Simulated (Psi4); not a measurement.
**B97M-V/STO-3G (Cholesky decomposition, ddPCM dimethylsulfoxide) run of AlH3O (AlH2(OH))**

Wanted: the energy of AlH3O (AlH2(OH)). 

The calculation is run with Psi4 1.11.

8 further runs of the same task are left out: 4 that didn't finish, 4 set aside as unsound or not needed.

### 1 The structure to begin with

AlH3O has 5 atoms, charge 0, and is taken as a singlet. As SMILES, `[H][Al]([H])[OH]`. The shape comes from GFN2-xTB, which is rough for such elements, and wasn't checked as a minimum.

Bond lengths: Al1–O4 1.636 Å, Al1–H2 1.532 Å, Al1–H3 1.531 Å, O4–H5 0.949 Å. Angles: Al1–O4–H5 179.6°, H2–Al1–O4 120.0°, H3–Al1–O4 120.0°, H2–Al1–H3 120.0°.

### 2 A single-point energy at B97M-V/STO-3G (Cholesky decomposition, ddPCM dimethylsulfoxide)

alh3o.dat reads:

```
memory 1.6 GB

molecule system {
  Al
  H 1 1.531694
  H 1 1.531192 2 119.97083
  O 1 1.636213 3 119.99109 2 -179.99625
  H 4 0.949073 3 151.19093 1 -179.26139
  symmetry c1
}

set scf_type cd
set dft_pruning_scheme robust
set ddx true
set ddx_model pcm
set ddx_solvent dimethylsulfoxide
set ddx_radii_set uff

e_tot, wfn = energy('b97m-v/STO-3G', return_wfn=True)
print_variables()
```

The run is started by

```sh
$ psi4 alh3o.dat alh3o.out -n 1
```

alh3o.out:

```text
[...]
  Running in c1 symmetry.
[...]
  Nuclear repulsion =   53.319658214667015
[...]
  Multiplicity = 1
[...]
  Nalpha       = 12
  Nbeta        = 12
[...]
    Number of basis functions: 17
[...]
   @RKS iter   1:  -315.36328071428613   -1.03831e+00   1.92406e-02 DIIS/ADIIS
[...]
   @RKS iter   7:  -315.44276605758904   -3.78583e-09   2.36421e-07 DIIS
[...]
    Orbital Energies [Eh]
    ---------------------
    Doubly Occupied:
       1A    -55.442068     2A    -18.734835     3A     -3.954293
       4A     -2.382195     5A     -2.376785     6A     -2.374263
       7A     -0.831434     8A     -0.385377     9A     -0.254761
      10A     -0.188876    11A     -0.100237    12A     -0.071246
[...]
  @RKS Final Energy:  -315.44276605758904
   => Energetics <=
    Nuclear Repulsion Energy =             53.3196582146670153
    One-Electron Energy =                -546.4566190317999599
    Two-Electron Energy =                 206.3386037848581509
    DFT Exchange-Correlation Energy =     -28.7429047971625984
    Empirical Dispersion Energy =           0.0000000000000000
    VV10 Nonlocal Energy =                  0.1022353061255735
    DD Solvation Energy =                 -0.0037395342772091
    Total Energy =                       -315.4427660575890400
[...]
 Multipole Moments:
 ------------------------------------------------------------------------------------
     Multipole            Electronic (a.u.)      Nuclear  (a.u.)        Total (a.u.)
 ------------------------------------------------------------------------------------
 L = 1.  Multiply by 2.5417464519 to convert [e a0] to [Debye]
 Dipole X            :         -0.0022066            0.0053536            0.0031471
 Dipole Y            :         -0.6327439            0.1063599           -0.5263839
 Dipole Z            :         -0.3658642            0.0630244           -0.3028398
 Magnitude           :                                                    0.6072906
[...]
```

It took 44 s on 1 thread of Intel Xeon Platinum 8259CL at 2.50GHz (Skylake/Cascade Lake), shared host; peak memory 0.3 GiB.

### 3 Results

At B97M-V/STO-3G (Cholesky decomposition, ddPCM dimethylsulfoxide):

| quantity | value |
| --- | --- |
| total energy | -315.44277 Eh |
| dipole moment | 1.54 D |
| HOMO energy | -1.94 eV |
| LUMO energy | 5.00 eV |
| HOMO–LUMO gap | 6.94 eV |
| solvent term in the energy | -9.8 kJ/mol |
